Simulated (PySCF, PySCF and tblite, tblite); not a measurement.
# C₄H₇NS: a path driven as rotation about a bond, and NMR exchange, part 3 of 3

PySCF and tblite. Atoms count from 0. The steps go on from the part before.

## Step 17: Shieldings, end: BHandHLYP/pcSseg-1

The job: settings as JSON, then the geometry in Å.

```
{"job": {"kind": "nmr", "xc": "BHandHLYP", "basis": "pcSseg-1", "pop": false}, "charge": 0, "multiplicity": 1}
C     -1.549154     0.473890     0.254934
N     -0.713559    -0.027558    -0.795128
C      0.478524    -0.616147    -0.635166
C      1.272610    -0.672580     0.480136
C      1.333022     0.169049     1.602133
S      0.845909     1.741843     1.722356
H     -1.160807     1.416328     0.667783
H     -2.555834     0.626808    -0.124744
H     -1.572263    -0.242259     1.079269
H     -1.092941    -0.000930    -1.727735
H      0.800867    -1.187163    -1.499712
H      2.025158    -1.452848     0.463317
H      1.900437    -0.214286     2.446478
```

Standard output:

```text
coarse grid: 11376 points
cycle   1  E = -609.2548418018  dE =  1.038e+00  |g| = 4.027e-01  |ddm| = 3.286e+00
cycle   2  E = -609.2447236663  dE =  1.012e-02  |g| = 5.034e-01  |ddm| = 1.376e+00
cycle   3  E = -609.3201404718  dE = -7.542e-02  |g| = 6.023e-02  |ddm| = 7.903e-01
cycle   4  E = -609.3210947189  dE = -9.542e-04  |g| = 3.085e-02  |ddm| = 9.799e-02
cycle   5  E = -609.3213558314  dE = -2.611e-04  |g| = 8.926e-03  |ddm| = 4.440e-02
cycle   6  E = -609.3213812031  dE = -2.537e-05  |g| = 4.691e-03  |ddm| = 1.613e-02
cycle   7  E = -609.3213893783  dE = -8.175e-06  |g| = 1.741e-03  |ddm| = 8.165e-03
final grid: 105176 points
cycle   8  E = -609.3517030672  dE = -1.403e-05  |g| = 3.897e-03  |ddm| = 1.306e-02
cycle   9  E = -609.3517022899  dE =  7.772e-07  |g| = 4.601e-03  |ddm| = 6.986e-03
cycle  10  E = -609.3517071839  dE = -4.894e-06  |g| = 4.054e-04  |ddm| = 4.035e-03
cycle  11  E = -609.3517072432  dE = -5.923e-08  |g| = 2.226e-04  |ddm| = 6.284e-04
cycle  12  E = -609.3517072633  dE = -2.010e-08  |g| = 7.387e-05  |ddm| = 4.109e-04
cycle  13  E = -609.3517072662  dE = -2.919e-09  |g| = 3.892e-05  |ddm| = 2.093e-04
cycle  14  E = -609.3517072670  dE = -8.406e-10  |g| = 1.253e-05  |ddm| = 9.334e-05
converged SCF energy = -609.3517072670

GIAO shielding tensors (ppm)
atom      isotropic    diamagn.    paramagn.     s11        s22        s33       span
  0 C      146.567     244.576     -98.009    123.552    145.579    170.570     47.018
  1 N      148.159     325.809    -177.651     64.717    153.101    226.658    161.941
  2 C       28.860     251.318    -222.457    -77.499     22.575    141.504    219.003
  3 C       70.906     255.767    -184.861    -32.871     97.199    148.391    181.262
  4 C      -48.087     252.839    -300.926   -207.175    -93.619    156.533    363.708
  5 S     -327.549    1057.203   -1384.752  -1474.746   -196.534    688.633   2163.379
  6 H       27.090      28.241      -1.151     22.028     25.251     33.991     11.962
  7 H       28.709      28.676       0.033     23.843     27.668     34.615     10.772
  8 H       30.508      29.917       0.592     26.583     27.109     37.834     11.251
  9 H       27.613      32.331      -4.718     18.907     27.643     36.290     17.383
 10 H       25.021      30.087      -5.066     21.052     25.719     28.292      7.240
 11 H       25.782      30.559      -4.777     23.121     26.058     28.168      5.048
 12 H       21.490      27.880      -6.390     17.933     19.212     27.325      9.392
```

It took 13 s on 1 thread of Intel Xeon Platinum 8488C, shared host; peak memory 0.73 GiB.

This run: HOMO -6.68 eV, LUMO -0.80 eV; dipole 5.11 D.

## Step 18: Second level: BHandHLYP/pcSseg-1 + D3(BJ)

The job: settings as JSON, then the geometry in Å.

```
{"job": {"smiles": "CNC=CC=S", "charge": 0, "mult": 1, "motion": "rotation", "what": "enamine", "atoms": [2, 1], "drives": [{"terms": [["t", [3, 2, 1, 0], 0.25], ["t", [3, 2, 1, 9], 0.25], ["t", [10, 2, 1, 0], 0.25], ["t", [10, 2, 1, 9], 0.25]], "by": 180, "n": 12}], "flip": [2, 1], "study": "path", "level": {"kind": "nmr", "xc": "BHandHLYP", "basis": "pcSseg-1", "wide": true}, "fields": [250, 600, 800], "first": 1, "seed": 200, "kind": "pathvar"}, "charge": 0, "multiplicity": 1}
C     -2.065721     0.138411    -0.194764
N     -0.688772     0.223072     0.187663
C      0.180900    -0.769978     0.137343
C      1.504246    -0.665962     0.510011
C      2.123939     0.487247     0.991870
S      1.436827     1.979465     1.228432
H     -2.709385     0.387129     0.652231
H     -2.277898     0.843048    -1.002374
H     -2.301822    -0.870069    -0.534321
H     -0.305948     1.117412     0.535778
H     -0.191103    -1.723198    -0.224258
H      2.113418    -1.553169     0.421167
H      3.176931     0.407081     1.243148
```

Standard output:

```text
stationary points (kcal/mol above the start)
  n  kind          group   xTB      DFT    lowest mode
  0  minimum      Cs       0.00     0.00      93.2
  1  saddle       C1      24.43    26.09    -403.4
  2  minimum      C1      10.58    12.18      94.7

GFN2-xTB energies: T/K, barrier G, reaction G (kcal/mol), k forward, k back (1/s)
 150.00    23.96    11.02   7.58e-23   4.31e-07
 200.00    24.02    11.04   4.77e-14     0.0275
 250.00    24.07    11.05   9.42e-09       21.5
 298.15    24.13    11.06   2.53e-05   1.61e+03
 350.00    24.21    11.06     0.0112   4.49e+04
 400.00    24.29    11.06      0.896   4.94e+05
 500.00    24.46    11.05        423   1.44e+07

PBE0/pcSseg-1 + D3(BJ) energies: T/K, barrier G, reaction G (kcal/mol), k forward, k back (1/s)
 150.00    28.34    12.64   3.18e-29    4.1e-11
 200.00    28.39    12.65   7.87e-19   2.65e-05
 250.00    28.45    12.67   1.41e-12     0.0831
 298.15    28.51    12.67   1.57e-08       15.3
 350.00    28.59    12.68   2.06e-05        849
 400.00    28.66    12.68    0.00364   1.53e+04
 500.00    28.84    12.67       5.17   8.92e+05

BHandHLYP/pcSseg-1 + D3(BJ) energies: T/K, barrier G, reaction G (kcal/mol), k forward, k back (1/s)
 150.00    25.63    12.62   2.86e-25   3.51e-07
 200.00    25.68    12.64   7.27e-16     0.0236
 250.00    25.74    12.65   3.31e-10         19
 298.15    25.80    12.66   1.53e-06   1.45e+03
 350.00    25.87    12.66    0.00102   4.11e+04
 400.00    25.95    12.66      0.111   4.57e+05
 500.00    26.13    12.65       79.4   1.35e+07
```

It took 1.9 min on 1 thread of Intel Xeon Platinum 8488C, shared host; peak memory 0.75 GiB. This counts the runs that the step sums up.

Barriers by level (kcal/mol; entropies in cal/(mol K)). Zero-point and thermal terms come from xTB in every row. ΔG‡ leaves symmetry out; the rate counts equivalent paths (a factor of 2); effective ΔG‡, where given, is the barrier that would give that rate by Eyring's equation alone:

```csv
level,ΔE‡,with zero-point,ΔH‡,ΔS‡,ΔG‡ (298 K),ΔE of reaction,k at 298 K (1/s),effective ΔG‡
GFN2-xTB,24.43,23.85,23.61,-1.8,24.13,10.58,2.5e-05,23.72
PBE0/pcSseg-1 + D3(BJ),28.80,28.23,27.99,-1.8,28.51,12.20,1.6e-08,28.10
BHandHLYP/pcSseg-1 + D3(BJ),26.09,25.51,25.27,-1.8,25.80,12.18,1.5e-06,25.39
```

## Step 19: Results

What follows sums up all 3 parts.

| quantity | value |
| --- | --- |
| barrier (PBE0/pcSseg-1 + D3(BJ)) | ΔE‡ 28.8, ΔG‡(298 K) 28.5 kcal/mol |
| barrier (GFN2-xTB) | ΔE‡ 24.4 kcal/mol |
| rate at 298 K | 1.6e-08 s⁻¹ |
| end of the path | 12.2 kcal/mol from the start |

In words: DFT puts the top 28.8 kcal/mol above the start (xTB: 24.4); the rate from the DFT barrier is 1.6e-08 s⁻¹ at 298 K. An error of 1.4 kcal/mol changes that rate tenfold. BHandHLYP/pcSseg-1 + D3(BJ) moves the barrier from 28.8 to 26.1 kcal/mol.
